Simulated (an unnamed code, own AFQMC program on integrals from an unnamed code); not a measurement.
# Al₂H₄ (triplet): quantum Monte Carlo beside coupled cluster, cc-pVTZ, part 2 of 2

unnamed code, Gaussian basis, and an in-house AFQMC program on its integrals; all values are calculated; cc-pVTZ, frozen cores. The steps go on from the part before.

**11. Phaseless AFQMC, CISD trial on UHF**

It reads the integrals that the CCSD(T) run on this determinant wrote.

Launch:

```console
> afqmc ham --method phaseless --trial cisd --walkers 200 --populations 10 --least-time 60 --time-step 0.005 --steps-per-block 50 --equilibration-blocks 28 --max-blocks 4000 --target-error 0.00019 --factor-cut 1e-05 --start spin_pure --seed 2071 --release-times 0.24,0.51,0.99,1.62,2.4 --release-step 0.03 --release-every 3 --taylor-order 6
```

The log of the run:

```text
orbitals 114  electrons 6 4  factors 728 of 740
reference energy -486.07679554 Eh
CCSD correlation -0.18765727 Eh in 12 cycles, weight of the determinant in the CISD state 0.8709
energy of the start -486.264418 Eh
 block  time / (1/Eh)  mean weight  energy / Eh
     1     0.250  1.0007  -486.261883
     2     0.500  0.9991  -486.262213
     3     0.750  0.9987  -486.263498
     4     1.000  0.9996  -486.264377
     5     1.250  1.0003  -486.265737
     6     1.500  1.0008  -486.267420
     7     1.750  1.0011  -486.267042
     8     2.000  0.9994  -486.267858
     9     2.250  1.0007  -486.268291
    10     2.500  1.0009  -486.270464
    13     3.250  0.9999  -486.269992
    16     4.000  1.0003  -486.269092
    19     4.750  0.9992  -486.271213
    22     5.500  1.0001  -486.272898
    25     6.250  1.0004  -486.270268
    28     7.000  1.0007  -486.269473
    31     7.750  1.0013  -486.269798
    34     8.500  1.0012  -486.269875
    37     9.250  0.9980  -486.269474
    40    10.000  1.0016  -486.269447
    43    10.750  0.9998  -486.270411
    46    11.500  0.9988  -486.269446
    49    12.250  1.0008  -486.270856
    52    13.000  1.0014  -486.270594
    55    13.750  0.9998  -486.270469
    58    14.500  0.9980  -486.268730
    61    15.250  1.0019  -486.270103
    64    16.000  1.0000  -486.267084
    67    16.750  0.9990  -486.268430
    70    17.500  1.0011  -486.272146
    73    18.250  0.9993  -486.271088
    76    19.000  1.0013  -486.270126
    79    19.750  1.0006  -486.269379
    82    20.500  1.0014  -486.269594
    85    21.250  1.0007  -486.273604
    88    22.000  0.9992  -486.272176
    91    22.750  0.9998  -486.270454
    94    23.500  0.9998  -486.269433
    97    24.250  1.0008  -486.267421
   100    25.000  1.0005  -486.268803
   103    25.750  0.9994  -486.269420
   106    26.500  1.0009  -486.270944
   109    27.250  0.9995  -486.270573
   112    28.000  1.0007  -486.268910
   115    28.750  0.9991  -486.268705
   118    29.500  0.9997  -486.270457
   121    30.250  1.0007  -486.269086
   124    31.000  0.9994  -486.270006
   127    31.750  1.0002  -486.269350
   130    32.500  0.9987  -486.269937
   133    33.250  1.0001  -486.270049
   136    34.000  1.0014  -486.271784
error from the spread of 10 populations
released: time / (1/Eh)  energy / Eh  error  mean overlap
  0.24  -486.270013  0.000087  1.0053
  0.51  -486.270264  0.000164  1.0018
  0.99  -486.270697  0.000122  0.9949
  1.62  -486.271317  0.000220  0.9692
  2.40  -486.271294  0.000261  0.9640
energy -486.269860 +/- 0.000157 Eh
```

Energy -13232.0770 ± 0.0043 eV. Caveats: constraint bias not in the error.

**12. Phaseless AFQMC, single-determinant trial on UHF**

It reads the integrals that the CCSD(T) run on this determinant wrote.

Launch:

```console
> afqmc ham --method phaseless --trial hf --walkers 200 --populations 10 --least-time 40 --time-step 0.005 --steps-per-block 20 --equilibration-blocks 112 --max-blocks 4000 --target-error 0.0009500000000000001 --factor-cut 1e-05 --start spin_pure --seed 4366 --taylor-order 6
```

The log of the run:

```text
orbitals 114  electrons 6 4  factors 728 of 740
reference energy -486.07679554 Eh
CCSD correlation -0.18765727 Eh in 12 cycles, weight of the determinant in the CISD state 0.8709
energy of the start -486.076829 Eh
 block  time / (1/Eh)  mean weight  energy / Eh
     1     0.100  1.0000  -486.110332
     2     0.200  1.0008  -486.135363
     3     0.300  1.0021  -486.153214
     4     0.400  1.0028  -486.171242
     5     0.500  1.0009  -486.183914
     6     0.600  1.0014  -486.194507
     7     0.700  1.0015  -486.203062
     8     0.800  1.0010  -486.213653
     9     0.900  0.9993  -486.220441
    10     1.000  1.0003  -486.228780
    13     1.300  1.0011  -486.238149
    25     2.500  0.9995  -486.252376
    37     3.700  1.0006  -486.259190
    49     4.900  0.9994  -486.262299
    61     6.100  1.0007  -486.276478
    73     7.300  1.0000  -486.274497
    85     8.500  1.0003  -486.268529
    97     9.700  1.0012  -486.268229
   109    10.900  1.0004  -486.276404
   121    12.100  0.9988  -486.269061
   133    13.300  1.0003  -486.270691
   145    14.500  0.9989  -486.264763
   157    15.700  1.0008  -486.260676
   169    16.900  0.9997  -486.266551
   181    18.100  0.9999  -486.273933
   193    19.300  1.0007  -486.267504
   205    20.500  0.9990  -486.283082
   217    21.700  0.9999  -486.283564
   229    22.900  1.0007  -486.268010
   241    24.100  0.9998  -486.268937
   253    25.300  0.9997  -486.261382
   265    26.500  0.9992  -486.264853
   277    27.700  0.9998  -486.267630
   289    28.900  1.0006  -486.259976
   301    30.100  0.9996  -486.259212
   313    31.300  0.9999  -486.258043
   325    32.500  0.9994  -486.279452
   337    33.700  0.9986  -486.276911
   349    34.900  0.9997  -486.277425
   361    36.100  1.0008  -486.266062
   373    37.300  0.9996  -486.276066
   385    38.500  1.0019  -486.271338
   397    39.700  1.0006  -486.267131
   409    40.900  0.9989  -486.270962
   421    42.100  1.0000  -486.285015
   433    43.300  0.9999  -486.275702
   445    44.500  1.0001  -486.278694
   457    45.700  1.0008  -486.278753
   469    46.900  1.0013  -486.272209
   481    48.100  1.0001  -486.274094
error from the spread of 10 populations
energy -486.270434 +/- 0.000941 Eh
```

Energy -13232.0926 ± 0.0256 eV. Caveats: constraint bias not in the error.

**13. Free-projection AFQMC, CISD trial on UHF**

It reads the integrals that the CCSD(T) run on this determinant wrote.

Launch:

```console
> afqmc ham --method free --trial cisd --walkers 200 --time-step 0.03 --max-blocks 4000 --target-error 0.00038 --factor-cut 1e-05 --seed 8891 --times 0,0.21,0.42,0.81,1.2,1.8,2.4,3 --taylor-order 8
```

The log of the run:

```text
orbitals 114  electrons 6 4  factors 728 of 740
reference energy -486.07679554 Eh
CCSD correlation -0.18765727 Eh in 12 cycles, weight of the determinant in the CISD state 0.8709
repeat  energy at the last time / Eh  error
    10  -486.270664  0.000649
    20  -486.270601  0.000351
    30  -486.270883  0.000295
time / (1/Eh)  energy / Eh  error  mean overlap
  0.00  -486.264447  0.000081  1.1481
  0.21  -486.266483  0.000064  1.1463
  0.42  -486.267723  0.000084  1.1457
  0.81  -486.268808  0.000101  1.1534
  1.20  -486.269435  0.000151  1.1598
  1.80  -486.270178  0.000171  1.1608
  2.40  -486.270479  0.000232  1.1670
  3.00  -486.270756  0.000306  1.1588
energy -486.270756 +/- 0.000306 Eh
```

Energy -13232.1014 ± 0.0083 eV. Caveats: remainder of the start not in the error.

**14. All levels side by side**

On the UHF determinant, counted from CCSD(T) (a yardstick, not exact):

```
                                                             level  energy (eV)  from CCSD(T) (kcal/mol)  statistical error (kcal/mol)
                                                                HF  -13226.8234                  +120.85                                    
                                                               MP2  -13230.8485                   +28.03                                    
                                                              CCSD  -13231.9298                    +3.09                                    
                                                           CCSD(T)  -13232.0639                     0.00                                    
              Phaseless AFQMC, CISD trial, step 0.005, 200 walkers  -13232.0770                    -0.30                          0.10
Phaseless AFQMC, single-determinant trial, step 0.005, 200 walkers  -13232.0926                    -0.66                          0.59
         Free-projection AFQMC, CISD trial, step 0.03, 200 walkers  -13232.1014                    -0.86                          0.19
```

The functionals' totals stand on their own zeros and serve differences with other points: PBE -13248.378 eV; r2SCAN -13254.648 eV; PBE0 -13249.734 eV; B3LYP -13257.427 eV; wB97M-V -13254.295 eV; B2PLYP -13249.376 eV.

**15. Outcome**

What follows sums up all 2 parts.

```
                                                     quantity                  value
              Phaseless AFQMC, CISD trial on UHF from CCSD(T)  -0.30 ± 0.10 kcal/mol
Phaseless AFQMC, single-determinant trial on UHF from CCSD(T)  -0.66 ± 0.59 kcal/mol
        Free-projection AFQMC, CISD trial on UHF from CCSD(T)  -0.86 ± 0.19 kcal/mol
```

What this shows: On UHF the phaseless walk with the CISD trial lies -0.30 kcal/mol from CCSD(T), 3 times its error bar. Free projection has no constraint; at the last time it gives -0.86 ± 0.19 kcal/mol, and from a start that isn't spin pure other spins can mix in. Error bars are statistical and leave out the constraint, the time step and what remains of the start.
